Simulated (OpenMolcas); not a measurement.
# A workflow on SiH3 (silyl radical)

Wanted: a series of 9 runs (ROHF/6-31G, CASSCF(7,7)/6-31G, CASPT2(7,7)/6-31G, CASPT2[IPEA 0](7,7)/6-31G, SC-NEVPT2(7,7)/6-31G, PC-NEVPT2(7,7)/6-31G, MC-PDFT[tPBE](7,7)/6-31G, MRCI(7,7)/6-31G, and more) of SiH3 (silyl radical). 

The calculation is run with OpenMolcas 26.06.

### 1 The system as given

SiH3 has 4 atoms, charge 0, and is taken as a doublet. SMILES: `[SiH3]`. The Si1–H4 distance was set to 3.715 Å, away from the relaxed value. At this shape a bond of the SMILES string is far longer than usual.

Bond lengths: Si1–H2 1.486 Å, Si1–H3 1.486 Å. Angles: H2–Si1–H3 111.2°.

### 2 A single-point energy at ROHF/6-31G (run 1)

File input.xyz:

```xyz
4

Si     1.677780    -1.212121     1.119905
H      1.943150    -0.519921     2.407835
H      1.159960    -2.586871     1.344065
H     -0.628890     0.763250    -1.019990
```

File step1.inp:

```
* H3Si Hartree-Fock

&gateway
 baslib
 $CurrDir
 coord
 input.xyz
 basis
 6-31G
 group
 NoSym

&seward

&scf
 uhf
 spin
 2
 prorbitals
 1 1

&rasscf
 fileorb
 $Project.UnaOrb
 spin
 2
 nactel
 1 0 0
 inactive
 8
 ras2
 1
 outorbitals
 Canonical
 orblisting
 Nothing
```

The basis set 6-31G is read from a file made from the Basis Set Exchange's data (not shown).

The run is started by

```console
$ export MOLCAS_MEM=1860
$ pymolcas step1.inp > step1.log
```

The program printed, cut to the lines that bear on the results:

```text
--- Start Module: gateway ---
[...]
--- Stop Module: gateway /rc=_RC_ALL_IS_WELL_ ---
[...]
      Basis functions           19
[...]
--- Start Module: scf ---
[...]
       Convergence after  22 Iterations
[...]
::    Total SCF energy                               -290.4644441480
[...]
      Total spin, S                                     0.9109106982
[...]
--- Stop Module: scf /rc=_RC_ALL_IS_WELL_ ---
[...]
--- Start Module: rasscf ---
[...]
      Number of active orbitals                  1
[...]
      Spin quantum number                      0.5
[...]
      Active orbitals                            1
[...]
      Number of CSFs                             1
[...]
      Number of root(s) required                 1
[...]
      Convergence after 31 iterations
[...]
      printout of CI-coefficients larger than  0.05 for root  1
      energy=    -290.458507
      conf/sym  1     Coeff  Weight
             1  u   1.00000 1.00000
      Natural orbitals and occupation numbers for root  1
      sym 1:   1.000000
      ************************************************************************************************************************
      *                                                    Final results                                                     *
[...]
::    RASSCF root number  1 Total energy:   -290.45850651
[...]
      Total electronic charge=   17.000000
      Total            charge=   -0.000000
[...]
      Dipole Moment (debye):
      Origin of the operator (angstrom)=    1.5946   -1.1701    1.0995
                   X= -2.5036E-01               Y= -5.9241E-01               Z=  1.3354E+00           Total=  1.4822E+00
      Quadrupole Moment (debye*angstrom):
[...]
--- Stop Module: rasscf /rc=_RC_ALL_IS_WELL_ ---
[...]
```

It took 5.1 s on 1 thread of AMD EPYC 7R43 (Zen 3), shared host; peak memory 0.37 GiB.

### 3 A single-point energy at CASSCF(7,7)/6-31G (run 2)

input.xyz is that of step 2.

File step2.input:

```
&GATEWAY
BasLib=$CurrDir
Coord=input.xyz
Basis=6-31G
Group=NoSym
&SEWARD
&RASSCF
FileOrb=$CurrDir/step1.RasOrb
Spin=2
Nactel=7 0 0
Inactive=5
Ras2=7
OrbListing=Nothing
OrbAppear=Compact
```

The basis set 6-31G is read from a file made from the Basis Set Exchange's data (not shown).

The run is started by

```console
$ export MOLCAS_MEM=1860
$ pymolcas step2.input > step2.log
```

The program printed, cut to the lines that bear on the results:

```text
--- Start Module: gateway ---
[...]
--- Stop Module: gateway /rc=_RC_ALL_IS_WELL_ ---
--- Start Module: seward ---
[...]
      Basis functions           19
--- Stop Module: seward /rc=_RC_ALL_IS_WELL_ ---
[...]
--- Start Module: rasscf ---
[...]
      Number of active orbitals                  7
[...]
      Spin quantum number                      0.5
[...]
      Active orbitals                            7
[...]
      Number of CSFs                           784
[...]
      Number of root(s) required                 1
[...]
      Convergence after 12 iterations
[...]
      printout of CI-coefficients larger than  0.05 for root  1
      energy=    -290.503786
      conf/sym  1111111     Coeff  Weight
             1  222u000   0.97003 0.94097
             8  22udu00  -0.06301 0.00397
            80  220u200   0.15275 0.02333
           110  202u020   0.06117 0.00374
           115  202u002   0.06556 0.00430
           123  ud2u0ud  -0.07523 0.00566
[...]
      Natural orbitals and occupation numbers for root  1
      sym 1:   1.978885   1.971431   1.935418   1.000016   0.059678   0.025702   0.028870
      ************************************************************************************************************************
      *                                                    Final results                                                     *
[...]
::    RASSCF root number  1 Total energy:   -290.50378638
[...]
      Total electronic charge=   17.000000
      Total            charge=   -0.000000
[...]
      Dipole Moment (debye):
      Origin of the operator (angstrom)=    1.5946   -1.1701    1.0995
                   X= -2.1910E-01               Y= -5.4861E-01               Z=  1.2273E+00           Total=  1.3621E+00
      Quadrupole Moment (debye*angstrom):
[...]
--- Stop Module: rasscf /rc=_RC_ALL_IS_WELL_ ---
[...]
```

Wall time 3.6 s (1 thread of AMD EPYC 7R43 (Zen 3), shared host); peak memory 0.37 GiB.

Runs 3 to 6 aren't shown in full; the table further down has their settings and results.

### 4 A single-point energy at MC-PDFT[tPBE](7,7)/6-31G (run 7)

input.xyz is that of step 3.

File step7.inp:

```
&GATEWAY
BasLib=$CurrDir
Coord=input.xyz
Basis=6-31G
Group=NoSym
&SEWARD
&RASSCF
FileOrb=$CurrDir/step2.RasOrb
Spin=2
Nactel=7 0 0
Inactive=5
Ras2=7
OrbListing=Nothing
OrbAppear=Compact
&MCPDFT
KSDFT=T:PBE
```

The basis set 6-31G is read from a file made from the Basis Set Exchange's data (not shown).

The run is started by

```console
$ export MOLCAS_MEM=1860
$ pymolcas step7.inp > step7.log
```

The program printed, cut to the lines that bear on the results:

```text
--- Start Module: gateway ---
[...]
--- Stop Module: gateway /rc=_RC_ALL_IS_WELL_ ---
[...]
      Basis functions           19
[...]
--- Start Module: rasscf ---
[...]
      Number of active orbitals                  7
[...]
      Spin quantum number                      0.5
[...]
      Active orbitals                            7
[...]
      Number of CSFs                           784
[...]
      Number of root(s) required                 1
[...]
      Convergence after  8 iterations
[...]
      printout of CI-coefficients larger than  0.05 for root  1
      energy=    -290.503786
      conf/sym  1111111     Coeff  Weight
             1  222u000   0.97010 0.94110
             8  22udu00  -0.06237 0.00389
            80  220u200   0.15272 0.02332
           110  202u020   0.06117 0.00374
           115  202u002   0.06556 0.00430
           123  ud2u0ud  -0.07527 0.00567
[...]
      Natural orbitals and occupation numbers for root  1
      sym 1:   1.978886   1.971433   1.935570   1.000015   0.059526   0.025701   0.028868
      ************************************************************************************************************************
      *                                                    Final results                                                     *
[...]
::    RASSCF root number  1 Total energy:   -290.50378638
[...]
      Total electronic charge=   17.000000
      Total            charge=   -0.000000
[...]
      Dipole Moment (debye):
      Origin of the operator (angstrom)=    1.5946   -1.1701    1.0995
                   X= -2.1957E-01               Y= -5.4868E-01               Z=  1.2278E+00           Total=  1.3626E+00
      Quadrupole Moment (debye*angstrom):
[...]
--- Stop Module: rasscf /rc=_RC_ALL_IS_WELL_ ---
[...]
--- Start Module: mcpdft ---
[...]
 ###    WARNING: Deprecation warning: KSDF should be replaced                ###
 ###    with FUNC keyword                                                    ###
 ###############################################################################
[...]
::    MCPDFT root number  1 Total energy:   -290.89440953
--- Stop Module: mcpdft /rc=_RC_ALL_IS_WELL_ ---
[...]
```

Run time: 3.9 s. Hardware: 1 thread of AMD EPYC 7R43 (Zen 3), shared host; peak memory 0.37 GiB.

Run 8 isn't shown in full; the table further down has it.

### 5 The energy at MRACPF(7,7)/6-31G (run 9)

input.xyz is that of step 4.

File step9.inp:

```
* H3Si MR-ACPF
&GATEWAY
BasLib=$CurrDir
Coord=input.xyz
Basis=6-31G
Group=NoSym
&SEWARD
&RASSCF
FileOrb=$CurrDir/step2.RasOrb
Spin=2
Nactel=7 0 0
Inactive=5
Ras2=7
OrbListing=Nothing
OrbAppear=Compact
&MOTRA
LumOrb
Frozen=5
&GUGA
Electrons=7
Spin=2
Inactive=0
Active=7
CIAll=1
&MRCI
ACPF
```

The basis set 6-31G is read from a file made from the Basis Set Exchange's data (not shown).

The run is started by

```console
$ export MOLCAS_MEM=1860
$ pymolcas step9.inp > step9.log
```

The program printed, cut to the lines that bear on the results:

```text
--- Start Module: gateway ---
[...]
--- Stop Module: gateway /rc=_RC_ALL_IS_WELL_ ---
[...]
      Basis functions           19
[...]
      Number of active orbitals                  7
[...]
      Spin quantum number                      0.5
[...]
      Active orbitals                            7
[...]
      Number of CSFs                           784
[...]
      Number of root(s) required                 1
[...]
      Convergence after  8 iterations
[...]
      printout of CI-coefficients larger than  0.05 for root  1
      energy=    -290.503786
      conf/sym  1111111     Coeff  Weight
             1  222u000   0.97010 0.94110
             8  22udu00  -0.06237 0.00389
            80  220u200   0.15272 0.02332
           110  202u020   0.06117 0.00374
           115  202u002   0.06556 0.00430
           123  ud2u0ud  -0.07527 0.00567
[...]
      Natural orbitals and occupation numbers for root  1
      sym 1:   1.978886   1.971433   1.935570   1.000015   0.059526   0.025701   0.028868
      ************************************************************************************************************************
      *                                                    Final results                                                     *
[...]
::    RASSCF root number  1 Total energy:   -290.50378638
[...]
      Dipole Moment (debye):
      Origin of the operator (angstrom)=    1.5946   -1.1701    1.0995
                   X= -2.1957E-01               Y= -5.4868E-01               Z=  1.2278E+00           Total=  1.3626E+00
      Quadrupole Moment (debye*angstrom):
[...]
      *** WARNING: Default frozen orbitals is overwritten by user input.
      *** Default values:   2
[...]
--- Start Module: guga ---
[...]
--- Stop Module: guga /rc=_RC_ALL_IS_WELL_ ---
--- Start Module: mrci ---
[...]
       USE THE DEFAULT ACPF G-VALUE GFAC=  0.28571428571428570
[...]
      Total electronic charge=   17.000000
      Total            charge=    0.000000
[...]
  ACPF State   1     Total energy:   -290.52281423
[...]
--- Stop Module: mrci /rc=_RC_ALL_IS_WELL_ ---
[...]
```

Run time: 9 s. Hardware: 1 thread of AMD EPYC 7R43 (Zen 3), shared host; peak memory 0.37 GiB.

### 6 All runs side by side

```
run                      level   active rule  inactive  energy (Eh)  dipole moment (D) of the reference  wall time
  1                 ROHF/6-31G             –         –  -290.458507                                1.48      5.1 s
  2          CASSCF(7,7)/6-31G  full valence         5  -290.503786                                1.36      3.6 s
  3          CASPT2(7,7)/6-31G  full valence         5  -290.517787                                1.36      3.6 s
  4  CASPT2[IPEA 0](7,7)/6-31G  full valence         5  -290.518031                                1.36      3.6 s
  5       SC-NEVPT2(7,7)/6-31G  full valence         5  -290.516362                                1.36      3.6 s
  6       PC-NEVPT2(7,7)/6-31G  full valence         5  -290.516620                                1.36      3.6 s
  7   MC-PDFT[tPBE](7,7)/6-31G  full valence         5  -290.894410                                1.36      3.9 s
  8            MRCI(7,7)/6-31G  full valence         5  -290.522588                                1.36      8.4 s
  9          MRACPF(7,7)/6-31G  full valence         5  -290.522814                                1.36        9 s
```

### 7 Summary of results

| quantity | value |
| --- | --- |
| run 9, MRACPF(7,7)/6-31G: total energy | -290.52281 Eh |
| run 9, MRACPF(7,7)/6-31G: dipole moment (CASSCF density) | 1.36 D |

**Reading.** Below the ROHF energy at the same shape and in the same basis (6-31G): CASSCF(7,7) -45.3 mEh; CASPT2(7,7) -59.3 mEh; CASPT2[IPEA 0](7,7) -59.5 mEh; SC-NEVPT2(7,7) -57.9 mEh; PC-NEVPT2(7,7) -58.1 mEh; MRCI(7,7) -64.1 mEh. Active-space methods hold only the correlation inside their space unless a perturbation or CI step follows. All runs together took 45 s, the longest 9 s.
